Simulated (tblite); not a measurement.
# C3H7N (allylamine): GFN1-xTB

What is the vertical ionisation energy of C3H7N (allylamine) at GFN1-xTB? 

The results are computed with tblite 0.8.0.

18 further runs of the same task are left out: 18 set aside as unsound or not needed.

**1. The molecule**

The species is C3H7N (11 atoms), meant as a singlet with charge 0. SMILES: `C=CCN`. The coordinates come from a PBE0-D4/def2-TZVP relaxation. This is one conformer, not always the lowest.

Bond lengths: C1–C2 1.324 Å, C2–C3 1.493 Å, C3–N4 1.460 Å, C1–H5 1.084 Å, C1–H6 1.086 Å, C2–H7 1.090 Å, C3–H8 1.104 Å, C3–H9 1.094 Å, N4–H10 1.013 Å, N4–H11 1.013 Å. Some angles: C1–C2–C3 125.0°, C2–C3–N4 110.9°, C1–C2–H7 119.2°, C3–C2–H7 115.8°, C2–C1–H5 121.7°, C2–C1–H6 121.3°, C2–C3–H8 108.2°, C2–C3–H9 109.2°, N4–C3–H8 113.1°, N4–C3–H9 108.5°.

**2. Energy and gradient at GFN1-xTB**

File script.py:

```python
"""GFN1-xTB energy and gradient"""
import json
import numpy as np
from tblite.interface import Calculator

symbols = ["C", "C", "C", "N", "H", "H", "H", "H", "H", "H", "H"]
numbers = np.array([6, 6, 6, 7, 1, 1, 1, 1, 1, 1, 1])
positions = np.array([  # bohr
    [-2.746717, 2.169595, 0.126423],
    [-1.483246, 0.014929, 0.268152],
    [1.315060, -0.205980, 0.543863],
    [2.382000, -1.750453, -1.477388],
    [-4.788188, 2.210791, -0.034015],
    [-1.779366, 3.978251, 0.166863],
    [-2.520328, -1.763492, 0.211460],
    [1.726076, -0.951666, 2.447762],
    [2.159390, 1.677888, 0.444086],
    [4.260765, -1.989882, -1.203945],
    [1.597952, -3.497694, -1.454711],
])

tb = Calculator("GFN1-xTB", numbers, positions, charge=0, uhf=0)
tb.set("verbosity", 0)
tb.set("accuracy", 0.1)
tb.add("spin-polarization", 1.0)
result = tb.singlepoint()

print(f"Energy: {result.get('energy'):.8f} Eh")
eps = np.atleast_2d(result.get("orbital-energies")) * 27.211386
occ = np.atleast_2d(result.get("orbital-occupations"))
filled = occ.sum(axis=0) if eps.shape[0] == 1 else occ[0]
homo = np.nonzero(filled > 0.5)[0].max()
print(f"HOMO {eps[0, homo]:.4f} eV")
if homo + 1 < eps.shape[1]:
    print(f"LUMO {eps[0, homo + 1]:.4f} eV, gap {eps[0, homo + 1] - eps[0, homo]:.4f} eV")
mu = result.get("dipole") * 2.541746
print(f"Dipole moment: {np.linalg.norm(mu):.4f} D, components " + " ".join(f"{c:.4f}" for c in mu))
q = result.get("charges")
g = result.get("gradient")
print("atom     charge      dE/dx        dE/dy        dE/dz   (Eh/bohr)")
for i, s in enumerate(symbols):
    print(f"{s:<2}{i + 1:<3} {q[i]:9.4f} {g[i, 0]:12.7f} {g[i, 1]:12.7f} {g[i, 2]:12.7f}")
print(f"gradient norm {np.linalg.norm(g):.6f} Eh/bohr")
out = {k: np.asarray(result.get(k)).tolist() for k in ("energy", "gradient", "charges", "dipole", "orbital-energies", "orbital-occupations")}
out.update(symbols=symbols, positions=(positions * 0.529177210903).tolist())
json.dump(out, open("results.json", "w"))
```

Run with:

```sh
$ python script.py
```

Log:

```text
Energy: -13.28328432 Eh
HOMO -10.9474 eV
LUMO -6.4671 eV, gap 4.4803 eV
Dipole moment: 2.1032 D, components 0.7108 -1.2576 1.5286
atom     charge      dE/dx        dE/dy        dE/dz   (Eh/bohr)
C 1     -0.0827   -0.0033326   -0.0003127    0.0000321
C 2     -0.0250    0.0099149    0.0031227    0.0013052
C 3      0.0967   -0.0025499   -0.0058002   -0.0024992
N 4     -0.4889   -0.0003283    0.0035327    0.0013824
H 5      0.0309   -0.0018926   -0.0012012   -0.0001098
H 6      0.0280    0.0025825    0.0004976   -0.0000474
H 7      0.0239   -0.0018018    0.0001620    0.0001141
H 8      0.0131   -0.0017684    0.0040245    0.0014252
H 9      0.0207   -0.0022649   -0.0013691    0.0011897
H 10     0.1925   -0.0014472   -0.0027315   -0.0019588
H 11     0.1907    0.0028884    0.0000751   -0.0008335
gradient norm 0.015789 Eh/bohr
```

Run time: 0.55 s. Hardware: 1 thread of Intel Xeon at 2.50GHz (Skylake/Cascade Lake), shared host.

**3. The doublet cation, same level**

File xtb_job.py:

```python
"""GFN1-xTB energy and gradient with ASE"""
import json
import numpy as np
from ase import Atoms
from ase.units import Bohr
from tblite.ase import TBLite
from ase.units import Hartree
from ase.units import Debye

mol = Atoms(["C", "C", "C", "N", "H", "H", "H", "H", "H", "H", "H"], positions=Bohr * np.array([
    [-2.746717, 2.169595, 0.126423],
    [-1.483246, 0.014929, 0.268152],
    [1.315060, -0.205980, 0.543863],
    [2.382000, -1.750453, -1.477388],
    [-4.788188, 2.210791, -0.034015],
    [-1.779366, 3.978251, 0.166863],
    [-2.520328, -1.763492, 0.211460],
    [1.726076, -0.951666, 2.447762],
    [2.159390, 1.677888, 0.444086],
    [4.260765, -1.989882, -1.203945],
    [1.597952, -3.497694, -1.454711],
]))
start = mol.get_positions()

mol.calc = TBLite(
    method="GFN1-xTB",
    charge=1,
    multiplicity=2,
    accuracy=0.1,
    spin_polarization=1.0,
    verbosity=0,
)
print(f"Energy: {mol.get_potential_energy() / Hartree:.6f} Eh")
print(f"Dipole: {np.linalg.norm(mol.get_dipole_moment()) / Debye:.4f} D")
print("Charges:", np.round(mol.get_charges(), 4))
print("Forces (eV/angstrom):")
for a, F in zip(mol, mol.get_forces()):
    print(f"{a.symbol:<2} {F[0]:11.6f} {F[1]:11.6f} {F[2]:11.6f}")
json.dump(dict(energy=mol.get_potential_energy(), forces=mol.get_forces().tolist(), dipole=mol.get_dipole_moment().tolist(), charges=mol.get_charges().tolist(),
               symbols=mol.get_chemical_symbols(), start=start.tolist(), final=mol.positions.tolist()), open("results.json", "w"))
```

Run with:

```sh
$ python xtb_job.py
```

Log:

```text
Energy: -12.750922 Eh
Dipole: 2.7897 D
Charges: [ 0.053   0.0299  0.0889 -0.2519  0.1095  0.0885  0.0838  0.1537  0.0989
  0.2756  0.2701]
Forces (eV/angstrom):
C    -0.433602    1.331480    0.133109
C     0.383395   -1.610502    0.552030
C    -0.472395    0.759459   -1.781629
N     0.085387   -0.410018    2.416981
H     0.070613    0.019185   -0.165312
H    -0.129857    0.021698    0.056596
H     0.086768   -0.024340   -0.047708
H     0.117727   -0.338372   -0.196073
H     0.260381    0.071769    0.083765
H     0.377200    0.277885   -0.409757
H    -0.345618   -0.098243   -0.642004
```

Wall time 0.65 s (1 thread of Intel Xeon at 2.50GHz (Skylake/Cascade Lake), shared host).

**4. Summary of results**

Level: GFN1-xTB.

| quantity | value |
| --- | --- |
| singlet C3H7N: total energy | -13.28328 Eh |
| singlet C3H7N: dipole moment | 2.10 D |
| singlet C3H7N: HOMO energy | -10.95 eV |
| singlet C3H7N: LUMO energy | -6.47 eV |
| singlet C3H7N: HOMO–LUMO gap | 4.48 eV |
| singlet C3H7N: largest force on an atom | 0.539 eV/Å |
| doublet cation: total energy | -12.75092 Eh |
| doublet cation: largest force on an atom | 2.453 eV/Å |
| vertical ionisation energy (to the doublet cation) | 14.486 eV |

What this shows: Removing an electron at fixed nuclei costs 14.49 eV (334 kcal/mol). The largest force (singlet C3H7N) is 0.54 eV/Å: the shape isn't a stationary point for this species at this level. xTB total energies overstate such differences by several eV unless an empirical shift is taken off; none is applied here. Mulliken charges (singlet C3H7N) run from -0.49 on N4 to +0.19 on H10.
